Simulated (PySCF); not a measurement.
**SiH4O (silanol): B3LYP/STO-3G**

What is the vertical singlet–triplet gap of SiH4O (silanol) at B3LYP/STO-3G? The job is set up through a Python script.

The calculation is run with PySCF 2.14.0.

5 further runs of the same task are left out: 5 set aside as unsound or not needed.

## 1. The system as given

The species is SiH4O (6 atoms), meant as a singlet with charge 0. SMILES: `O[SiH3]`. The shape is that of a PBE0-D4/def2-TZVP optimisation.

Bond lengths: O1–Si2 1.648 Å, O1–H3 0.957 Å, Si2–H4 1.489 Å, Si2–H5 1.481 Å, Si2–H6 1.489 Å. Angles: O1–Si2–H4 111.7°, O1–Si2–H5 105.9°, O1–Si2–H6 111.7°, Si2–O1–H3 117.9°, H4–Si2–H5 109.9°, H4–Si2–H6 107.9°, H5–Si2–H6 109.9°.

## 2. A single-point energy at B3LYP/STO-3G

Contents of input.py:

```python
from pyscf import gto, dft

mol = gto.Mole()
mol.atom = '''
O      0.636700    -1.030300     0.419000
Si    -0.035700     0.346500    -0.187000
H      0.069100    -1.629200     0.904700
H     -1.128300     0.045700    -1.152800
H      1.060500     1.064900    -0.875600
H     -0.602300     1.202400     0.891700
'''
mol.basis = 'sto-3g'
mol.verbose = 3
mol.max_memory = 1860
mol.build()

calc0 = dft.RKS(mol)
calc0.xc = 'b3lyp'
calc0.conv_tol = 1e-10
calc0.grids.level = 5
calc0.kernel()
if not calc0.converged:
    calc0 = calc0.newton().run(calc0.mo_coeff, calc0.mo_occ)

e_tot = calc0.e_tot
print('E = %.10f Eh' % e_tot)
```

Started as:

```bash
$ OMP_NUM_THREADS=1 python input.py
```

The log of the run:

```text
converged SCF energy = -362.69349921171
E = -362.6934992117 Eh
```

Run time: 4.5 s. Hardware: 1 thread of Intel Xeon Platinum 8259CL at 2.50GHz (Skylake/Cascade Lake), shared host; peak memory 0.2 GiB.

## 3. The triplet, same level

Contents of job.py:

```python
from pyscf import gto, dft

mol = gto.M(
    atom=[
    ('O', (0.636700, -1.030300, 0.419000)),
    ('Si', (-0.035700, 0.346500, -0.187000)),
    ('H', (0.069100, -1.629200, 0.904700)),
    ('H', (-1.128300, 0.045700, -1.152800)),
    ('H', (1.060500, 1.064900, -0.875600)),
    ('H', (-0.602300, 1.202400, 0.891700)),
],
    max_memory=1860,
    spin=2,
    verbose=3,
    basis='sto-3g',
)

ks = dft.UKS(mol)
ks.xc = 'b3lyp'
ks.grids.level = 5
ks.conv_tol = 1e-10
ks.kernel()
if not ks.converged:
    ks = ks.newton().run(ks.mo_coeff, ks.mo_occ)

energy = ks.e_tot
print('Final energy', energy)
```

Started as:

```bash
$ OMP_NUM_THREADS=1 python job.py
```

The log of the run:

```text
WARN: HOMO 0.138152031108472 >= LUMO -0.326999940715159

WARN: HOMO 0.2078294028913 >= LUMO 0.154205751683133

WARN: HOMO 0.213767445807682 >= LUMO -0.0564719262485476

WARN: HOMO 0.176940654465573 >= LUMO -0.0699589200824104

WARN: HOMO 0.166070540889399 >= LUMO -0.0767255518040246

WARN: HOMO 0.160406975684248 >= LUMO -0.0781084978988013

WARN: HOMO 0.159116576880396 >= LUMO -0.0779502856244853

WARN: HOMO 0.158533618598406 >= LUMO -0.0784999521750813

WARN: HOMO 0.158542017896005 >= LUMO -0.0785110730584791

WARN: HOMO 0.158500189274398 >= LUMO -0.0785346727445352

WARN: HOMO 0.158504339945171 >= LUMO -0.0785399869788109

WARN: HOMO 0.158506416784996 >= LUMO -0.0785384444954606

WARN: HOMO 0.158506173692341 >= LUMO -0.0785386754330884

converged SCF energy = -362.36656699191  <S^2> = 2.001053  2S+1 = 3.0007019
Final energy -362.36656699190974
```

It took 11 s on 1 thread of Intel Xeon Platinum 8259CL at 2.50GHz (Skylake/Cascade Lake), shared host; peak memory 0.2 GiB.

## 4. Results

Level: B3LYP/STO-3G.

```
                                        quantity          value
                           singlet: total energy  -362.69350 Eh
                          singlet: dipole moment         1.16 D
                            singlet: HOMO energy       -3.97 eV
                            singlet: LUMO energy        7.38 eV
                          singlet: HOMO–LUMO gap       11.35 eV
                           triplet: total energy  -362.36657 Eh
                          triplet: dipole moment         1.29 D
                                   triplet: ⟨S²⟩          2.001
vertical energy of the triplet above the singlet       8.896 eV
```

In words: At this shape the triplet lies 8.90 eV (858 kJ/mol) above the singlet. In a minimal basis such a difference can be off by several eV, whatever the method.
